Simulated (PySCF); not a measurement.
Compound: C3H7P.
Atom-mapped SMILES: `[CH2:1]=[CH:2][PH:3][CH3:4]` (hydrogens: H5, H6 on C1; H7 on C2; H8 on P3; H9, H10, H11 on C4)

Geometry (PBE0-D3(BJ)/def2-SVP, Å), atoms numbered from 1 in this order:
```
atom  x, y, z in Å
C1     1.9840   -0.1771   -0.6430
C2     1.0041   -0.3369    0.2513
P3    -0.2680    0.8851    0.7033
C4    -1.8040   -0.0169    0.1778
H5     2.0541    0.7202   -1.2668
H6     2.7601   -0.9366   -0.7815
H7     0.9861   -1.2531    0.8576
H8    -0.1219    1.7224   -0.4454
H9    -1.7366   -0.4292   -0.8390
H10   -2.6592    0.6727    0.2370
H11   -1.9922   -0.8381    0.8857
```

Theory: PBE0-D3(BJ)/def2-SVP geometry optimisation, gas phase in PySCF 2.14.0.

Masses are those of the commonest isotopes; rigid-rotor values at the optimised geometry. The values belong to one conformer with, in the numbering `[CH2:1]=[CH:2][PH:3][CH3:4]`, C1–C2–P3–C4 118°.

Problem. What are A, B and C (GHz)?

Solution. Ia = 38.37, Ib = 149.02, Ic = 166.07 u·Å²; 505379 MHz·u·Å²/I gives 13172, 3391 and 3043 MHz, that is A = 13.172, B = 3.3913, C = 3.0432 GHz.

Problem. Classify the top.

Solution. A near-prolate asymmetric top: κ = (2 × 3391 − 13172 − 3043)/(13172 − 3043) = -0.93.

Problem. Is it planar, by Δ = Ic − Ia − Ib?

Solution. Not planar: Δ = Ic − Ia − Ib = -21.32 u·Å². For a rigid frame Δ = −2 Σ m c², so Σ m c² = 10.66 u·Å² lies off the ab plane: 7.02 from hydrogen and 3.64 from heavier atoms. The atom farthest from that plane is 1.40 Å away.

Problem. Give the other two planar moments, Paa and Pbb, and the rms extents of the mass along the axes.

Solution. Paa = Σ m a² = (Ib + Ic − Ia)/2 = 138.36 and Pbb = Σ m b² = (Ia + Ic − Ib)/2 = 27.71 u·Å². With the mass M = 74.03 u, the rms extents √(P/M) along a, b and c are 1.37, 0.61, 0.38 Å.

Problem. Predict some low-J microwave lines.

Solution. The dipole components are |μa| = 0.01 D, |μb| = 1.10 D, |μc| = 0.44 D. The squared components, which scale the intensities, stand as 0.00 : 1.00 : 0.16 (a : b : c). Some lines, for components of 0.1 D or more:

```json
{"type": "c", "branch": "Q", "J(Ka,Kc)": "3(1,3) ← 3(0,3)", "MHz": "8951", "lower level (cm⁻¹)": "1.286"}
{"type": "c", "branch": "Q", "J(Ka,Kc)": "1(1,1) ← 1(0,1)", "MHz": "9781", "lower level (cm⁻¹)": "0.215"}
{"type": "b", "branch": "R", "J(Ka,Kc)": "3(0,3) ← 2(1,2)", "MHz": "9825", "lower level (cm⁻¹)": "0.959"}
{"type": "b", "branch": "Q", "J(Ka,Kc)": "2(1,1) ← 2(0,2)", "MHz": "10486", "lower level (cm⁻¹)": "0.644"}
{"type": "c", "branch": "R", "J(Ka,Kc)": "1(1,0) ← 0(0,0)", "MHz": "16564", "lower level (cm⁻¹)": "0.000"}
{"type": "b", "branch": "R", "J(Ka,Kc)": "2(1,2) ← 1(0,1)", "MHz": "22302", "lower level (cm⁻¹)": "0.215"}
{"type": "b", "branch": "Q", "J(Ka,Kc)": "3(2,1) ← 3(1,2)", "MHz": "28872", "lower level (cm⁻¹)": "1.655"}
{"type": "c", "branch": "R", "J(Ka,Kc)": "3(1,2) ← 2(0,2)", "MHz": "30306", "lower level (cm⁻¹)": "0.644"}
{"type": "b", "branch": "Q", "J(Ka,Kc)": "2(2,1) ← 2(1,2)", "MHz": "30387", "lower level (cm⁻¹)": "0.959"}
{"type": "b", "branch": "R", "J(Ka,Kc)": "2(2,1) ← 1(1,0)", "MHz": "42560", "lower level (cm⁻¹)": "0.553"}
{"type": "c", "branch": "R", "J(Ka,Kc)": "2(2,0) ← 1(1,0)", "MHz": "42569", "lower level (cm⁻¹)": "0.553"}
{"type": "c", "branch": "Q", "J(Ka,Kc)": "3(3,1) ← 3(2,1)", "MHz": "49735", "lower level (cm⁻¹)": "2.618"}
{"type": "b", "branch": "R", "J(Ka,Kc)": "3(2,1) ← 2(1,2)", "MHz": "49737", "lower level (cm⁻¹)": "0.959"}
{"type": "b", "branch": "Q", "J(Ka,Kc)": "3(3,1) ← 3(2,2)", "MHz": "49781", "lower level (cm⁻¹)": "2.616"}
{"type": "c", "branch": "R", "J(Ka,Kc)": "3(3,1) ← 2(2,1)", "MHz": "69084", "lower level (cm⁻¹)": "1.972"}
{"type": "b", "branch": "R", "J(Ka,Kc)": "3(3,0) ← 2(2,1)", "MHz": "69085", "lower level (cm⁻¹)": "1.972"}
```

Whether it is a minimum is left open (no frequencies). Constants of a rigid frame at the computed geometry: no zero-point averaging, no centrifugal distortion. A rigid rotor knows nothing of internal rotation, which can split or shift real lines.

Time and hardware: the PBE0-D3(BJ)/def2-SVP geometry optimisation behind this (11 atoms in its input) took 16 s (wall time) on one thread of Arm Neoverse V1, with a peak memory of 0.39 GiB. The host was shared, so the time is rough.
